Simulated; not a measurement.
Candidate structures of InP, relaxed level by level: InP (P6₃mc, No. 186, 4 atoms in the cell; start mp-966800; a measured phase of this formula has another space group); InP (model structure, started from the CdTe type, P6₄22, No. 181, 6 atoms in the cell); InP (model structure, started from the CsCl type, Pm-3m, No. 221, 2 atoms in the cell); InP (model structure, started from the NiAs type, P6₃/mmc, No. 194, 4 atoms in the cell); zinc-blende InP. Levels: PBE (plane waves, PAW), PBEsol (PAW).

Task: Rank the structures in energy at 0 K, level by level.

Result: Lowest: PBE, zinc-blende InP (within 10 meV/atom of InP (P6₃mc, No. 186, 4 atoms in the cell; start mp-966800; a measured phase of this formula has another space group), too close to call); PBEsol, zinc-blende InP (within 10 meV/atom of InP (P6₃mc, No. 186, 4 atoms in the cell; start mp-966800; a measured phase of this formula has another space group), too close to call). Energies above the lowest of these candidates, meV/atom:

```csv
structure,PBE,PBEsol
zinc-blende InP,0,0
"InP (P6₃mc, No. 186, 4 atoms in the cell; start mp-966800; a measured phase of this formula has another space group)",5,5
"InP (model structure, started from the CdTe type, P6₄22, No. 181, 6 atoms in the cell)",174,144
"InP (model structure, started from the NiAs type, P6₃/mmc, No. 194, 4 atoms in the cell)",306,245
"InP (model structure, started from the CsCl type, Pm-3m, No. 221, 2 atoms in the cell)",603,520
```

Started from a measured cell: zinc-blende InP.

Static-lattice energies; unlike cells have unlike k meshes, which leaves some meV/atom of uncertainty, and other structures than these can lie lower.

Note: the relaxation could not lower the start's symmetry, so the cell can be a saddle point above a distorted one.

A model structure was made by putting elements into a prototype or built by hand; it is no filed structure, need not be a known phase, and can be a saddle point held by its symmetry.

A start named mp-… is a Materials Project structure, which need not be a measured phase.
